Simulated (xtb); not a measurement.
xtb input (GFN2-xTB):

```bash
xtb mol.xyz --gfn 2 --ohess tight --chrg -1 --uhf 1
```
mol.xyz:
```
6

N     -0.70590951    -0.20672635     0.28592849
N      0.69532451     0.19901847     0.19957554
H     -1.21193291     0.66910308     0.42295808
H     -1.01012026    -0.57905863    -0.66583633
H      1.19276660    -0.72139240     0.34953616
H      1.00945019     0.56409555    -0.65692359
```

End of the output (the N–N bond of the hydrazine starting geometry opens during the optimisation, so these values belong to a C2h [H2N···NH2]⁻ complex with a long N···N contact):

```
   ------------------------------------------------------------------------
    298.15    0.576143E-02    0.488373E-01    0.296094E-01    0.192279E-01
   ------------------------------------------------------------------------

         :::::::::::::::::::::::::::::::::::::::::::::::::::::
         ::                  THERMODYNAMIC                  ::
         :::::::::::::::::::::::::::::::::::::::::::::::::::::
         :: total free energy          -7.881423085457 Eh   ::
         ::.................................................::
         :: total energy               -7.900650979110 Eh   ::
         :: zero point energy           0.043075862514 Eh   ::
         :: G(RRHO) w/o ZPVE           -0.023847968861 Eh   ::
         :: G(RRHO) contrib.            0.019227893652 Eh   ::
         :::::::::::::::::::::::::::::::::::::::::::::::::::::

optimized geometry written to: xtbopt.xyz

           -------------------------------------------------
          | TOTAL ENERGY               -7.900650979110 Eh   |
          | TOTAL ENTHALPY             -7.851813689421 Eh   |
          | TOTAL FREE ENERGY          -7.881423085457 Eh   |
          | GRADIENT NORM               0.000171620779 Eh/α |
          | HOMO-LUMO GAP              10.299439490346 eV   |
           -------------------------------------------------

------------------------------------------------------------------------
------------------------------------------------------------------------
 total:
 SCF:
 ANC optimizer:
 analytical hessian:
```
